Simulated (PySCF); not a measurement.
Molecule: 1-Isocyanoprop-2-yne (SMILES C(C[N+]#[C-])#C).

Geometry:
```csv
atom,x (Å),y (Å),z (Å)
C1,2.672,-0.043,0.396
N2,1.554,-0.364,0.241
C3,0.205,-0.748,0.051
C4,-0.703,0.386,-0.104
C5,-1.472,1.309,-0.234
H6,-0.110,-1.362,0.912
H7,0.145,-1.397,-0.839
H8,-2.153,2.132,-0.351
```

Spin–spin couplings on one PBE0-D3(BJ)/def2-SVP geometry, PySCF 2.14.0 with density-fitted response routines, gas phase, non-relativistic, equivalent pairs averaged; isotopes 13C, 1H, 15N; functional B3LYP.

**Question.** How do the couplings (Hz) change with the basis set? Times are CPU seconds on shared hosts with different chips, so compare them loosely. Far from the basis limit: 6-31G-J, pcJ-0, 6-31G*, def2-TZVP, cc-pVTZ.

**Answer.** 
```tsv
basis set	functions	1J(C5,H8)	1J(C4,C5)	1J(C3,H6)	1J(C3,C4)	1J(N2,C3)	1J(C1,N2)	2J(C4,H8)	core-s
6-31G-J	72	290.4	215.9	155.8	87.5	-15.2	6.9	53.0	4.2
pcJ-0	74	266.2	187.4	130.8	70.2	-8.5	23.3	39.7	4
6-31G*	76	243.7	202.7	169.0	86.0	-21.2	-1.2	36.3	7.1
pcJ-1	165	278.9	219.8	150.8	86.5	-16.4	-7.1	54.3	14
def2-TZVP	173	264.4	214.5	142.8	85.0	-14.5	-2.6	52.9	20
cc-pVTZ	192	260.9	331.0	130.9	77.1	-12.6	-45.2	55.4	23
aug-cc-pVTZ-J	290	285.3	213.0	152.5	84.2	-15.0	-4.4	57.2	25
pcJ-2	327	281.9	211.2	150.8	82.9	-15.0	-4.8	56.9	32
```

The Fermi-contact term samples the wavefunction at the nucleus, which is why sets with added tight s functions (names with J) are made for couplings.

Hardware for the timed runs behind this: one thread of Arm Neoverse V1 (where recorded). Some machines were shared with other jobs.
